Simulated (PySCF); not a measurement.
## Ionisation of isoprene

Parent: isoprene, `C=CC(=C)C` (C5H8). Non-hydrogen atoms are numbered in `[CH2:1]=[CH:2][C:3](=[CH2:4])[CH3:5]`.

Energies: ωB97X-D3(BJ)/ma-def2-TZVP (PySCF, density fitting, integration grid level 2) on PBE0-D3(BJ)/def2-SVP structures. ωB97X-D3(BJ) is ωB97X-V with D3(BJ) in place of VV10. Zero-point and thermal terms (298.15 K, 1 bar) come from unscaled PBE0-D3(BJ)/def2-SVP harmonic frequencies, with soft modes damped to free rotors in the entropy.

Frontier levels of the parent: HOMO -8.95 eV, LUMO 1.04 eV.

Oxidation to the radical cation:
* Vertical ionisation energy (electronic): 8.78 eV
* Adiabatic ionisation energy (with zero-point energy): 8.59 eV
* Adiabatic, electronic part: 8.64 eV
* Vertical gap at the product's structure: 8.36 eV
* Inner reorganisation energy (four-point): 416 meV
* Relaxation of product / of parent: 139 / 277 meV
* ⟨S²⟩ of the product: 0.801
* Largest spin populations: C4 0.57, C1 0.45
* Largest changes of atomic charge: C4 0.23, C1 0.22, C3 0.11
* Distances that move most (Å): C3–C4 1.345 → 1.403; C2–C3 1.465 → 1.423; C1–C2 1.340 → 1.377; C3–C5 1.500 → 1.486
* Potential in acetonitrile: 6.26 V absolute, 1.72 V against Fc+/Fc computed at 4.54 V (solvation -10 → -231 kJ/mol)

Solvents are IEF-PCM continua (electrostatics only, gas-phase structures); absolute potentials refer to an electron at rest in vacuum. Fc+/Fc in acetonitrile, 4.54 V, is ωB97X-D3(BJ)/ma-def2-TZVP on PBE0-D3(BJ)/def2-SVP structures with GFN2-xTB thermal terms. Benchmark calculations put it near 5.0 V in acetonitrile and DMSO, so it is about 0.5 V low, and the value against it can read up to that much too high.

Measured values (NIST Chemistry WebBook, evaluated or the median of agreeing entries): adiabatic ionisation energy 8.86 eV (computed 8.59, difference -0.27).

Hardware: 1 thread of Arm Neoverse V1, shared with other jobs. Command: `OMP_NUM_THREADS=1 python redox_run.py task.json out`. Structures, frequencies and single points: 13 min.
